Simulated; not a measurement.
Program: an electronic-structure code.

The input (input.yaml):

```yaml
crystal:
  periodic: [false, false, false]
  atoms:
    - { symbol: C, position_ang: [-0.312215, 0.375804, -0.220633] }
    - { symbol: B, position_ang: [0.59719, -0.676582, 0.438513] }
    - { symbol: "N", position_ang: [1.373503, -1.598897, 0.992069] }
    - { symbol: H, position_ang: [-1.077488, 0.751505, 0.472251] }
    - { symbol: H, position_ang: [0.257758, 1.230467, -0.609774] }
    - { symbol: H, position_ang: [-0.838748, -0.082297, -1.072426] }
magnetization:
  spin_polarized: true
  initial_magnetization: 2
basis:
  gaussian: { orbitals: STO-3G }
hamiltonian:
  xc: pbe0
  dispersion: d4
md:
  timestep: 0.5
  n_steps: 25
  ensemble: nvt_nose_hoover
  temperature: 1000.0
  initial_velocities: maxwell_boltzmann
  seed: 772725
```

Launched with:

```bash
$ dft run input.yaml --threads 1 --pin off --max-ram 2048MiB --backend cpu --events-out ev --progress --plain --runs-dir out
```

What happens when this is run?

The input was rejected before any iteration.

```
Error: a molecule whose nuclei and cores have a total charge of 21 cannot have a net charge of 0 together with 2 unpaired electrons
```

Run time: the PBE0-D4/STO-3G dynamics run behind this (6 atoms in its input) lasted 0.04 s of wall time on one thread of Arm Neoverse N1. The host was shared, so the time is rough. The program was a development build.
